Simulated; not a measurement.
The gradient vanishes at this geometry of CH3O (point group C1).

```xyz
5

C     -0.4356    -0.0860    -0.0532
O      0.7023     0.6378     0.0611
H     -1.3235     0.4815     0.1431
H     -0.4023    -1.1273     0.2165
H      1.4590     0.0940    -0.0720
```
Charge 0, spin multiplicity 2.

Problem. A frequency calculation with Hartree-Fock/def2-TZVP, unrestricted as run follows. What does it show?

Solution. Minimum. Vibrational wavenumbers (cm⁻¹): 404, 777, 1141, 1276, 1461, 1604, 3250, 3384, 4156. At this point <S²> = 0.76.
